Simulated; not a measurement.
Rock-salt SrS, treated with PBEsol (PAW).

Run with plane-wave cutoff 500 eV, 6×6×1 k mesh (along the axes of the cell as run), gaussian smearing 0.02 eV, scalar-relativistic PAW data made under PBE.

Question: Estimate the surface energy of the (100) face and ionisation potential of the slab that the calculation returns.

Answer: 
* **surface energy of the (100) face**: 0.44 J/m²
* **ionisation potential of the slab**: 4.59 eV

The slab of 12 atoms is relaxed and unreconstructed.

Static lattice: no zero-point or thermal effects.

It cost around 2.5 core-minutes (rough) of CPU time.

The program is a code for electronic structure.
